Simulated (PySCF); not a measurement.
**Static response to an electric field**

Compound: 2-methylaziridine, C3H7N.
Geometry (GFN2-xTB, Å), atoms numbered from 1 in this order:
```
atom  x, y, z in Å
C1    -1.3089   -0.1633    0.0379
C2     0.0948   -0.0138    0.5695
C3     1.1439    0.6344   -0.2472
N4     1.1851   -0.7880    0.0222
H5    -1.8996    0.7166    0.2855
H6    -1.7896   -1.0358    0.4778
H7    -1.2995   -0.2804   -1.0448
H8     0.1549    0.1048    1.6467
H9     0.8874    0.9826   -1.2415
H10    1.9207    1.2087    0.2392
H11    0.9162   -1.3631   -0.7712
```

Level: CAM-B3LYP/def2-SVPD (PySCF), static field, nuclei fixed, core orbitals frozen in the response. The polarisability tensor in these axes (au):

```
x   47.36  1.58 -1.93
y    1.58 42.19 -0.29
z   -1.93 -0.29 40.76
```

Give the principal values, the mean and the anisotropy Δα = √{½[(α1 − α2)² + (α2 − α3)² + (α1 − α3)²]}.

Principal values 40.23, 41.78 and 48.30 au; mean 43.44 au = 6.44 Å³ = 7.16 × 10⁻⁴⁰ C²·m²/J; Δα = 7.42 au (17 % of the mean).

What is the dipole moment, and where does it point?

(-1.37, 0.69, -0.87) D, 1.76 D in size, pointing from the negative to the positive side. Measured along this direction, the outermost atoms are N4 and H10 at the negative end and H5 at the positive end.

Orientational against electronic polarisability at 500 K (dilute gas, rigid molecules)?

In Gaussian units μ²/3kT = 14.99 Å³ against 6.44 Å³, a ratio of 2.33; the Debye molar polarisation (4π/3)N_A(α + μ²/3kT) is 54.0 cm³/mol, leaving out the vibrational part.

What would n − 1 = 2πNα be for an ideal gas of these molecules at 350 K and 1 atm, electronic part alone?

N = p/kT = 2.0968 × 10¹⁹ cm⁻³, so n − 1 = 2π × N × 6.44 × 10⁻²⁴ cm³ = 848 × 10⁻⁶ at long wavelengths.

What depolarisation ratio follows for Rayleigh scattering of linearly polarised light, taking the static tensor?

ρ = 3Δα²/(45ᾱ² + 4Δα²) = 165.4/(84905 + 220.5) = 0.00194.

Estimate the molar refractivity from the static electronic polarisability.

Lorentz–Lorenz: R = (4π/3)N_A α = 2.5225 cm³/(mol·Å³) × 6.44 Å³ = 16.2 cm³/mol, in the limit of long wavelengths.

Isolated species at its GFN2-xTB geometry, gas phase.

Timing: the TDDFT CAM-B3LYP/def2-SVPD run behind this (11 atoms in its input) needed 10 s on one thread (processor not recorded).
